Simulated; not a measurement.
We consider hcp Mg, described by PBE (plane waves, PAW).

Run with plane-wave cutoff 500 eV, 18×18×1 k mesh (along the axes of the cell as run), Fermi–Dirac smearing 0.1 eV, scalar-relativistic PAW data made under PBE.

**Question.** Estimate the surface energy of the (10-11) face and work function of the (10-11) face that the calculation returns.

**Answer.** 
- surface energy of the (10-11) face: 0.64 J/m²
- work function of the (10-11) face: 3.73 eV

The slab of 12 atoms is relaxed and unreconstructed.

Static lattice: no zero-point or thermal effects.
